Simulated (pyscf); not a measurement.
# Hydrogen abstraction: HO–PH–OH + H atom (H•) → •O–PH–OH + hydrogen (H₂)

Gas phase, doublet surface, charge 0. Bonds broken: O1–H4. Bonds formed: H4–H7. PySCF, gas phase, ωB97X-D3(BJ)/def2-SVP geometries.

Transition state (Å):

```xyz
7

O     -0.0717    -0.6917    -0.3797
P      1.0445     0.4736    -0.2925
O      0.2589     1.8632     0.1464
H     -0.7052    -0.8773     0.5605
H      1.5933     0.2497     1.0055
H     -0.0155     2.3606    -0.6346
H     -1.1686    -0.9525     1.4213
```

One imaginary mode, 2017i cm⁻¹; descent along it reached the two sides named.

```tsv
bond	change	reactant side (Å)	saddle	product side
O1–H4	breaks	0.967	1.149	2.476
H4–H7	forms	2.8	0.981	0.762
```

Electronic energies relative to the separated reactants (kcal/mol):

```csv
level,barrier,reaction energy,reverse barrier
ωB97X-D3(BJ)/def2-TZVP,7.8,-24.8,32.5
PBE/def2-TZVP,-3.4,-28.0,24.5
r²SCAN/def2-TZVP,-3.0,-30.8,27.8
B3LYP-D3(BJ)/def2-TZVP,-1.2,-29.0,27.8
PBE0-D3(BJ)/def2-TZVP,3.0,-24.5,27.5
M06-2X/def2-TZVP,8.2,-22.4,30.7
ωB97M-D3(BJ)/def2-TZVP,7.5,-23.1,30.5
HF/def2-TZVP,21.9,-16.7,38.5
```

With ωB97M-D3(BJ)/def2-TZVP energies and thermal terms (ideal gas, 1 atm, RRHO with modes under 100 cm⁻¹ raised to 100, one conformer, R ln 2 for chiral ones without a mode under 150 cm⁻¹), in kcal/mol:

| T (K) | ΔH‡ | ΔG‡ | ΔH | ΔG |
|---|---|---|---|---|
| 298 | 4.4 | 10.9 | -24.2 | -25.9 |
| 600 | 3.9 | 17.7 | -24.4 | -27.5 |
| 900 | 3.8 | 24.7 | -24.8 | -29.0 |
| 1200 | 3.8 | 31.6 | -25.3 | -30.3 |

At PBE, r²SCAN, B3LYP-D3(BJ) this geometry lies under the reactants; that is no barrier but a single point on another level's saddle. No saddle was searched for at those levels, so their own barriers stay unknown. One saddle was located; it need not be the lowest between these sides. The angle at the transferred H is 173°.
